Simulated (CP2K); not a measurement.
# PM6 run of CH4OSi (SMILES C[Si]O)

What is the vertical singlet–triplet gap of CH4OSi at PM6? 

The results are computed with CP2K 2026.2.

3 further runs of the same task are left out: 2 that didn't finish, 1 set aside as unsound or not needed.

## (1) The system as given

CH4OSi: 7 atoms, total charge 0, spin state singlet. As SMILES, `C[Si]O`. The shape is that of a GFN2-xTB optimisation. This is one conformer, not always the lowest.

Bond lengths: C1–Si2 1.924 Å, Si2–O3 1.627 Å, C1–H4 1.092 Å, C1–H5 1.088 Å, C1–H6 1.093 Å, O3–H7 0.961 Å. Angles: C1–Si2–O3 103.2°, Si2–C1–H4 110.8°, Si2–C1–H5 111.7°, Si2–C1–H6 112.5°, Si2–O3–H7 127.3°, H4–C1–H5 106.8°, H4–C1–H6 107.4°, H5–C1–H6 107.3°.

## (2) A single-point energy at PM6

molecule.xyz

```xyz
7

C     -0.674750     0.468820    -0.293880
Si     1.138780     0.028770    -0.763920
O      1.611780    -0.946700     0.448840
H     -1.344210    -0.366960    -0.506840
H     -1.042700     1.320400    -0.862570
H     -0.784660     0.713150     0.765890
H      1.095750    -1.217480     1.212480
```

job.inp

```
&force_eval
   method Quickstep
   &dft
      &qs
         method PM6
         eps_default 1.0E-10
         &se
            &coulomb
               cutoff [angstrom] 50
               rc_range [angstrom] 0
            &end coulomb
            &exchange
               cutoff [angstrom] 50
               rc_range [angstrom] 0
            &end exchange
         &end se
      &end qs
      &poisson
         periodic NONE
         poisson_solver ANALYTIC
      &end poisson
      &scf
         scf_guess ATOMIC
         eps_scf 1.0E-06
         max_scf 80
         added_mos 2
         &diagonalization
            algorithm STANDARD
         &end diagonalization
         &mixing
            method DIRECT_P_MIXING
            alpha 0.4
         &end mixing
      &end scf
      &print
         &moments
            periodic F
            reference COM
            max_moment 1
         &end moments
         &mo ON
            energies T
            occupation_numbers T
            ndigits 6
            &each
               qs_scf 0
            &end each
            add_last NUMERIC
         &end mo
         &hirshfeld OFF
         &end hirshfeld
      &end print
   &end dft
   # structure
   &subsys
      &cell
         abc 11 10.5 10.1
         periodic NONE
      &end cell
      &topology
         coord_file_name molecule.xyz
         coord_file_format XYZ
         &center_coordinates
         &end center_coordinates
      &end topology
   &end subsys
&end force_eval
&global
   project_name job
   run_type ENERGY
   print_level MEDIUM
&end global
```

Run with:

```console
OMP_NUM_THREADS=1 cp2k.psmp job.inp > job.out
```

Standard output:

```text
CP2K| version string:                                       CP2K version 2026.2
[...]
 GLOBAL| Method name                                                        CP2K
[...]
 GLOBAL| Run type                                                         ENERGY
[...]
                             - Atoms:                                          7
[...]
                             - Spherical basis functions:                     21
[...]
 Number of electrons:                                                         18
[...]
     1 P_Mix/Diag. 0.40E+00    0.0     0.91145018       -15.4924596225 -1.55E+01
[...]
    17 DIIS/Diag.  0.89E-07    0.0     0.00000016       -19.8702501031 -1.96E-12
  *** SCF run converged in    17 steps ***
  Core-core repulsion energy [eV]:                            743.16738893937156
  Core Hamiltonian energy [eV]:                              -897.82582525702526
  Two-electron integral energy [eV]:                         -772.07713312515784
  Electronic energy [eV]:                                   -1283.86439181960418
  Total energy [eV]:                                         -540.69700288023262
  Atomic reference energy [eV]:                               539.47577157250282
  Heat of formation [kcal/mol]:                               -28.16226521700675
[...]
 SE_DIPOLE| Moment [Debye]          1.87250981      -0.23242586      -0.80399642
 SE_DIPOLE| Derivative [a.u.]       0.00000000       0.00000000       0.00000000
 ENERGY| Total FORCE_EVAL ( QS ) energy [hartree]            -19.870250103063295
[...]
```

Wall time 0.22 s (1 thread of Arm Neoverse V2, shared host).

## (3) The triplet, same level

molecule.xyz is that of step 2.

gas.inp

```
&force_eval
    method QUICKSTEP
    &dft
        multiplicity 3
        uks T
        &qs
            method PM6
            eps_default 1.0E-10
            &se
                &coulomb
                    cutoff [angstrom] 50
                    rc_range [angstrom] 0
                &end
                &exchange
                    cutoff [angstrom] 50
                    rc_range [angstrom] 0
                &end
            &end
        &end
        &poisson
            periodic NONE
            poisson_solver ANALYTIC
        &end
        &scf
            scf_guess ATOMIC
            eps_scf 1.0E-06
            max_scf 80
            added_mos 4
            &diagonalization
                algorithm STANDARD
            &end
            &mixing
                method DIRECT_P_MIXING
                alpha 0.4
            &end
        &end
        &print
            &moments
                periodic F
                reference COM
                max_moment 1
            &end
            &mo ON
                energies T
                occupation_numbers T
                ndigits 6
                &each
                    qs_scf 0
                &end
                add_last NUMERIC
            &end
            &hirshfeld OFF
            &end
        &end
    &end
    &subsys
        &cell
            abc 11 10.5 10.1
            periodic NONE
        &end
        &topology
            coord_file_name molecule.xyz
            coord_file_format XYZ
            &center_coordinates
            &end
        &end
    &end
&end
&global
    project_name gas
    run_type ENERGY
    print_level MEDIUM
&end
```

Run with:

```console
OMP_NUM_THREADS=1 cp2k.psmp gas.inp > gas.out
```

Standard output:

```text
CP2K| version string:                                       CP2K version 2026.2
[...]
 GLOBAL| Method name                                                        CP2K
[...]
 GLOBAL| Run type                                                         ENERGY
[...]
                             - Atoms:                                          7
[...]
                             - Spherical basis functions:                     21
[...]
 Number of electrons:                                                         10
[...]
     1 P_Mix/Diag. 0.40E+00    0.0     0.45572636       -15.4924596225 -1.55E+01
[...]
    28 DIIS/Diag.  0.27E-06    0.0     0.00000085       -19.8021988799  3.97E-12
  *** SCF run converged in    28 steps ***
  Core-core repulsion energy [eV]:                            743.16738893937156
  Core Hamiltonian energy [eV]:                              -894.19525572673808
  Two-electron integral energy [eV]:                         -775.63473627651626
  Electronic energy [eV]:                                   -1282.01262386499616
  Total energy [eV]:                                         -538.84523492562471
  Atomic reference energy [eV]:                               539.47577157250282
  Heat of formation [kcal/mol]:                                14.54052165714016
[...]
 SE_DIPOLE| Moment [Debye]          2.18673543      -0.22623789      -0.97704691
 SE_DIPOLE| Derivative [a.u.]       0.00000000       0.00000000       0.00000000
 ENERGY| Total FORCE_EVAL ( QS ) energy [hartree]            -19.802198879929279
[...]
```

Wall time 0.24 s (1 thread of Arm Neoverse V2, shared host).

## (4) Summary of results

Level: PM6.

| quantity | value |
| --- | --- |
| singlet: total energy | -19.87025 Eh |
| singlet: dipole moment | 2.05 D |
| singlet: HOMO energy | -7.69 eV |
| singlet: LUMO energy | -0.61 eV |
| singlet: HOMO–LUMO gap | 7.08 eV |
| singlet: heat of formation | -28.2 kcal/mol |
| triplet: total energy | -19.80220 Eh |
| triplet: dipole moment | 2.41 D |
| triplet: HOMO energy (highest over α and β) | -5.82 eV |
| triplet: LUMO energy (lowest over α and β) | -2.43 eV |
| triplet: heat of formation | 14.5 kcal/mol |
| vertical energy of the triplet above the singlet | 1.852 eV |

**Reading.** At this shape the triplet lies 1.85 eV (43 kcal/mol) above the singlet.
